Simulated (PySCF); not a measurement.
**BSiH4 (SMILES [BH][SiH3]): USVWN5/STO-6G**

Aim: the vertical ionisation energy of BSiH4 at USVWN5/STO-6G, from 2 runs. The job is set up through a Python script.

The results are computed with PySCF 2.14.0.

5 further runs of the same task are left out: 5 set aside as unsound or not needed.

**1. The structure to begin with**

The species is BSiH4 (6 atoms), meant as a doublet with charge 0. SMILES: `[BH][SiH3]`. The coordinates come from a GFN2-xTB relaxation.

Bond lengths: B1–Si2 1.908 Å, B1–H3 1.158 Å, Si2–H4 1.483 Å, Si2–H5 1.476 Å, Si2–H6 1.476 Å. Angles: B1–Si2–H4 119.8°, B1–Si2–H5 111.1°, B1–Si2–H6 111.7°, Si2–B1–H3 148.3°, H4–Si2–H5 103.5°, H4–Si2–H6 103.4°, H5–Si2–H6 106.3°.

**2. The energy at USVWN5/STO-6G**

Input file calc.py:

```python
# [BH][SiH3]
from pyscf import gto, dft

molecule = gto.Mole()
molecule.atom = [
    ('B', (0.938510, -0.830080, 0.651420)),
    ('Si', (-0.268720, 0.378400, -0.198310)),
    ('H', (1.206890, -1.921260, 0.929580)),
    ('H', (-1.511470, -0.138420, -0.820190)),
    ('H', (0.392690, 1.102720, -1.300860)),
    ('H', (-0.757900, 1.408630, 0.738360)),
]
molecule.spin = 1
molecule.verbose = 3
molecule.basis = 'sto-6g'
molecule.max_memory = 1860
molecule.build()

myscf = dft.UKS(molecule, xc='svwn')
myscf.grids.level = 5
myscf.conv_tol = 1e-10
myscf.kernel()
if not myscf.converged:
    myscf = myscf.newton().run(myscf.mo_coeff, myscf.mo_occ)

etot = myscf.e_tot
print('E(%s) = %.9f' % ('SVWN5', etot))
```

The run is started by

```sh
OMP_NUM_THREADS=1 python calc.py
```

Standard output:

```text
converged SCF energy = -313.949478703476  <S^2> = 0.75225206  2S+1 = 2.0022508
E(SVWN5) = -313.949478703
```

It took 3.3 s on 1 thread of Arm Neoverse V1, shared host; peak memory 0.14 GiB.

**3. The singlet cation at the same level**

Input file input.xyz:

```xyz
6

B      0.938510    -0.830080     0.651420
Si    -0.268720     0.378400    -0.198310
H      1.206890    -1.921260     0.929580
H     -1.511470    -0.138420    -0.820190
H      0.392690     1.102720    -1.300860
H     -0.757900     1.408630     0.738360
```

Input file input.py:

```python
from pyscf import gto, dft

molecule = gto.Mole()
molecule.atom = 'input.xyz'
molecule.max_memory = 1860
molecule.basis = 'sto-6g'
molecule.charge = 1
molecule.verbose = 3
molecule.build()

calc0 = dft.RKS(molecule, xc='svwn')
calc0.grids.level = 5
calc0.conv_tol = 1e-10
calc0.kernel()
if not calc0.converged:
    calc0 = calc0.newton().run(calc0.mo_coeff, calc0.mo_occ)

e_final = calc0.e_tot
print('E = %.10f Eh' % e_final)
```

The run is started by

```sh
OMP_NUM_THREADS=1 python input.py
```

Standard output:

```text
converged SCF energy = -313.729799719809
E = -313.7297997198 Eh
```

It took 2.8 s on 1 thread of Arm Neoverse V1, shared host; peak memory 0.14 GiB.

**4. What came out**

At USVWN5/STO-6G:

| quantity | value |
| --- | --- |
| doublet BSiH4: total energy | -313.94948 Eh |
| doublet BSiH4: dipole moment | 0.08 D |
| doublet BSiH4: HOMO energy (highest over α and β) | -1.30 eV |
| doublet BSiH4: LUMO energy (lowest over α and β) | -0.70 eV |
| doublet BSiH4: ⟨S²⟩ | 0.752 |
| singlet cation: total energy | -313.72980 Eh |
| singlet cation: HOMO energy | -13.48 eV |
| singlet cation: LUMO energy | -10.22 eV |
| singlet cation: HOMO–LUMO gap | 3.26 eV |
| vertical ionisation energy (to the singlet cation) | 5.978 eV |

In words: The vertical ionisation energy comes to 5.98 eV (577 kJ/mol). Only the singlet of the ionised species was computed; a triplet could lie lower. In a minimal basis such a difference can be off by several eV, whatever the method.
